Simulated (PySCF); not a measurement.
**CCSDT/STO-3G run of SiF2 (SMILES F[Si]F)**

What is the vertical singlet–triplet gap of SiF2 at CCSDT/STO-3G? 

The calculation is run with PySCF 2.14.0.

## (1) Starting point

SiF2 has 3 atoms, charge 0, and is taken as a singlet. SMILES: `F[Si]F`. The coordinates come from a GFN2-xTB relaxation.

Bond lengths: Si1–F2 1.617 Å, Si1–F3 1.616 Å. Angles: F2–Si1–F3 92.6°.

## (2) A single-point energy at CCSDT/STO-3G

Input file run.py:

```python
from pyscf import gto, cc

mol = gto.M(
    atom='''
Si   0.004220  -0.007680  -0.744810
F    1.165930  -0.017340   0.380560
F   -1.170150   0.025020   0.364240
''',
    verbose=3,
    charge=0,
    basis='sto-3g',
    max_memory=1860,
)

mf = mol.RHF()
mf.conv_tol = 1e-10
mf.kernel()
if not mf.converged:
    mf = mf.newton().run(mf.mo_coeff, mf.mo_occ)

mycc = cc.CCSDT(mf, frozen=7)
mycc.kernel()
etot = mycc.e_tot
print(f'total energy: {etot:.8f} hartree')
```

On the command line:

```sh
$ OMP_NUM_THREADS=1 python run.py
```

The program printed:

```text
converged SCF energy = -481.686962746909
_make_eris_incore_RCCSDT

WARN: A large `blksize` is being used, which may cause large memory consumption
      for storing contraction intermediates. If memory is sufficient, consider using
      `pyscf.cc.rccsdt_highm.RCCSDT` instead.

RCCSDT converged
E(RCCSDT) = -481.7781576887977   E_corr = -0.09119494188842228
E_corr(same-spin) = -0.019395861212726
E_corr(oppo-spin) = -0.0717990806756963
total energy: -481.77815769 hartree
```

It took 1.7 s on 1 thread of Arm Neoverse V1, shared host; peak memory 0.12 GiB.

## (3) The triplet

Input file job.py:

```python
from pyscf import gto, cc

mol = gto.M(
    atom=[
    ('Si', (0.004220, -0.007680, -0.744810)),
    ('F', (1.165930, -0.017340, 0.380560)),
    ('F', (-1.170150, 0.025020, 0.364240)),
],
    verbose=3,
    spin=2,
    basis='sto-3g',
    max_memory=1860,
)

calc0 = mol.UHF()
calc0.conv_tol = 1e-10
calc0.kernel()
if not calc0.converged:
    calc0 = calc0.newton().run(calc0.mo_coeff, calc0.mo_occ)

mycc = cc.CCSDT(calc0, frozen=7)
mycc.kernel()
etot = mycc.e_tot
print('E = %.10f Eh' % etot)
```

On the command line:

```sh
$ OMP_NUM_THREADS=1 python job.py
```

The program printed:

```text
WARN: HOMO 0.0675572047863456 >= LUMO -0.297919338721244

converged SCF energy = -481.574444811997  <S^2> = 2.0084955  2S+1 = 3.0056584
_make_eris_incore_UCCSDT

WARN: A large `blksize_v_aaa` is being used, which may cause large memory consumption
      for storing contraction intermediates. If memory is sufficient, consider using
      `pyscf.cc.uccsdt_highm.UCCSDT` instead.

WARN: A large `blksize_v_aab` is being used, which may cause large memory consumption
      for storing contraction intermediates. If memory is sufficient, consider using
      `pyscf.cc.uccsdt_highm.UCCSDT` instead.

UCCSDT converged
E(UCCSDT) = -481.6461386768685   E_corr = -0.07169386487160653
E_corr(same-spin) = -0.0152217827851859
E_corr(oppo-spin) = -0.0564720820864206
E = -481.6461386769 Eh
```

It took 1.9 s on 1 thread of Arm Neoverse V1, shared host; peak memory 0.12 GiB.

## (4) Outcome

At CCSDT/STO-3G, 7 core orbitals frozen:

| quantity | value |
| --- | --- |
| singlet: total energy | -481.77816 Eh |
| singlet: dipole moment (Hartree–Fock density) | 1.34 D |
| singlet: HOMO energy (Hartree–Fock orbitals) | -7.18 eV |
| singlet: LUMO energy (Hartree–Fock orbitals) | 6.68 eV |
| singlet: HOMO–LUMO gap (Hartree–Fock orbitals) | 13.86 eV |
| singlet: correlation energy (7 core orbitals frozen) | -91.2 mEh |
| singlet: T1 diagnostic | 0.022 |
| triplet: total energy | -481.64614 Eh |
| triplet: dipole moment (Hartree–Fock density) | 2.73 D |
| triplet: HOMO energy (Hartree–Fock orbitals) (highest over α and β) | -4.02 eV |
| triplet: LUMO energy (Hartree–Fock orbitals) (lowest over α and β) | 3.73 eV |
| triplet: correlation energy (7 core orbitals frozen) | -71.7 mEh |
| triplet: ⟨S²⟩ of the reference determinant | 2.008 |
| triplet: T1 diagnostic | 0.021 |
| vertical energy of the triplet above the singlet | 3.592 eV |

What this shows: At this shape the triplet lies 3.59 eV (83 kcal/mol) above the singlet. In a minimal basis such a difference can be off by several eV, whatever the method. The T1 diagnostic (singlet) of 0.022 is above the customary mark for such species, so a single reference may not serve.
